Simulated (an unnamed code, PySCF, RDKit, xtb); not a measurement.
# BSiH3: a search for the lowest isomer

Given the formula BSiH3 and nothing else, which arrangement of the atoms is the most stable in the gas at 200 K, and what are its properties?

Plan: many cheap relaxations first (GFN2-xTB), then density-functional screening, relaxation at BLYP-D3(BJ)/def2-SVP, vibrations and a final energy. The numbers are computed, not measured.

4 further runs of the same task are left out: 4 set aside as unsound or not needed.

### Step 1. Drawing up candidates

All bonding patterns within simple valence rules are listed by program: one Lewis structure each, at most two rings and one unusual centre or charged pair. O–O, O–halogen and N–halogen bonds and N–N–N chains are not drawn. That gives 5 candidates.

```
label     SMILES     spin
 c492  [B][SiH3]  triplet
 c549     B[SiH]  triplet
 c587  [B][SiH3]  singlet
 c733     B[SiH]  singlet
 c862   B=[SiH2]  singlet
```

Candidates are built by distance geometry, with a force field where one applies, in up to four conformers (letters a to d). 16 starts with atoms placed at random are added, to find patterns that the rules miss.

### Step 2. Search with GFN2-xTB

All 21 starts are relaxed the same way. One of them, c471 (atoms placed at random), in full:

File start.xyz:

```xyz
5
c471
B     -1.651460    -0.768270     0.781510
Si    -0.339300     0.802990    -0.524910
H      0.277610    -0.873920    -0.543930
H     -0.587130     0.037560    -1.559320
H      1.003360     1.222660     0.596170
```

On the command line:

```
$ xtb start.xyz --gfn 2 --opt
```

What it wrote, shortened:

```text
* xtb version 6.7.1
[...]
          :  # basis functions                  17          :
[...]
          :  # electrons                        10          :
[...]
          :  Hamiltonian                  GFN2-xTB          :
[...]
          :  net charge                          0          :
          :  unpaired electrons                  0          :
[...]
   *** convergence criteria satisfied after 20 iterations ***
[...]
   *** GEOMETRY OPTIMIZATION CONVERGED AFTER 19 ITERATIONS ***
[...]
   *** convergence criteria satisfied after 3 iterations ***
[...]
         ::                     SUMMARY                     ::
         :::::::::::::::::::::::::::::::::::::::::::::::::::::
         :: total energy              -4.303854914233 Eh    ::
         :: gradient norm              0.000523910752 Eh/a0 ::
         :: HOMO-LUMO gap              1.078140069655 eV    ::
         ::.................................................::
         :: SCC energy                -4.339898626979 Eh    ::
         :: -> isotropic ES            0.008769602822 Eh    ::
         :: -> anisotropic ES         -0.004098790804 Eh    ::
         :: -> anisotropic XC         -0.004571798397 Eh    ::
         :: -> dispersion             -0.002347934874 Eh    ::
         :: repulsion energy           0.036043712746 Eh    ::
         :: add. restraining           0.000000000000 Eh    ::
         :: total charge              -0.000000001748 e     ::
         :::::::::::::::::::::::::::::::::::::::::::::::::::::
[...]
         5        2.0000           -0.3409759              -9.2784 (HOMO)
         6                         -0.3013550              -8.2003 (LUMO)
[...]
          | TOTAL ENERGY               -4.303854914233 Eh   |
          | GRADIENT NORM               0.000523910752 Eh/α |
          | HOMO-LUMO GAP               1.078140069655 eV   |
           -------------------------------------------------
[...]
```

Hardware: 1 thread of Intel Xeon at 2.50GHz (Skylake/Cascade Lake), shared host.

### Step 3. Distinct minima at GFN2-xTB

21 of the 21 relaxations converged; 15 ended on a minimum already found. 6 distinct structures remain:

```
label             start  SMILES after     spin  energy (kcal/mol)
 c763            random   [BH3][Si] ‡  singlet                0.0
 c883  random and drawn        B[SiH]  singlet                2.9
 c048  random and drawn      B=[SiH2]  singlet               20.6
c549a             drawn        B[SiH]  triplet               23.7
c587a  drawn and random     [B][SiH3]  singlet               66.4
c492a             drawn     [B][SiH3]  triplet               88.2
```

‡ marks the bonded skeleton alone, with all bonds drawn single: no Lewis structure was assigned that passes a check against the bond lengths.

GFN2-xTB has no spin polarisation, so it can't rank spin states and is rough for open shells.

### Step 4. Single points on the low minima

A choice of the minima (the low ones first, few conformers of a pattern, up to a cap) and the lowest that fell apart get a single point at r2SCAN-D4/def2-SVP on the tight-binding geometry, and one at HF/STO-3G for comparison. The lowest singlets are also tried as triplets at the same geometry (label ending in t). The first, c763:

File input.yaml:

```yaml
crystal:
  periodic: [false, false, false]
  atoms:
    - {symbol: B, position_ang: [0.287101, -0.265223, 0.304983]}
    - {symbol: Si, position_ang: [-1.115164, 0.366878, 1.529625]}
    - {symbol: H, position_ang: [1.062793, -0.951105, 0.922554]}
    - {symbol: H, position_ang: [-0.226528, -0.908987, -0.575405]}
    - {symbol: H, position_ang: [0.857887, 0.689936, -0.158936]}
basis:
  gaussian: {orbitals: def2-SVP}
hamiltonian: {xc: r2scan, dispersion: d4}
scf: {lower_state_search: off}
```

On the command line:

```
$ dft run input.yaml --threads 1 --pin off --max-ram 2610MiB --events-out events.jsonl --progress --plain --runs-dir runs
```

What it wrote, shortened:

```text
Warning: RAYON_NUM_THREADS=1 ignored (pool sized by the plan → 1); use --threads N
Functional definition: r2SCAN
  name "r2SCAN"
[...]
524 factors; their error is unknown
[...]
mean field -8594.96076237 eV, -315.8589821434 hartree, gradient 9.2e-6 eV, S^2 0.000000; 0 other end points of the search recorded, 0 dependent functions left out
reference -8594.96077051 eV, -315.8589824425 hartree; 11, 11 occupied and 36, 36 virtual orbitals, 524 factors
Total energy: -8594.97551547 eV, -315.8595243099 hartree
Checks for a lower state left out: stability, starts, cluster_reference, orbital_swaps, neighbouring_geometries, increment
```

It took 1.5 s on 1 thread of Intel Xeon at 2.50GHz (Skylake/Cascade Lake), shared host.

Relative energies in kcal/mol, each column from its lowest structure that stays in one piece:

```
label       SMILES     spin  GFN2-xTB  HF/STO-3G  r2SCAN-D4/def2-SVP
c549a       B[SiH]  triplet      23.7        3.3                 0.0
 c763  [BH3][Si] ‡  singlet       0.0        0.0                 2.8
 c048     B=[SiH2]  singlet      20.6       40.6                 6.0
 c883       B[SiH]  singlet       2.9       36.3                 9.0
c048t     B=[SiH2]  triplet         –          –                14.2
c763t  [BH3][Si] ‡  triplet         –          –                20.9
```

‡ marks the bonded skeleton alone, with all bonds drawn single: no Lewis structure was assigned that passes a check against the bond lengths.

(Continued in part 2 of 3.)
